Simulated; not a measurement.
1T (CdI2-type) VSe2

All values below come from BLYP (plane waves, PAW).

Numerical settings: plane-wave cutoff 520 eV, 18×18×10 k mesh (along the axes of the cell as run), Fermi–Dirac smearing 0.05 eV, spin-polarised with parallel moments, scalar-relativistic PAW data made under PBE.

Cell: measured lattice: a = b = 3.358 Å, c = 6.107 Å, α = β = 90.00°, γ = 120.00°.

band gap: none
magnetic moment (largest site, within a sphere): 0.57 μB

Note: the magnetic order was assumed, not searched for or taken from measurement; the moments ended far under their starting size, a low-moment state that need not be the lowest; cell and atoms aren't relaxed at this level (largest force 0.38 eV/Å, pressure 7.6 GPa).

Moments are spin moments.

Spin–orbit coupling is not included.

Computed values are for the static lattice.
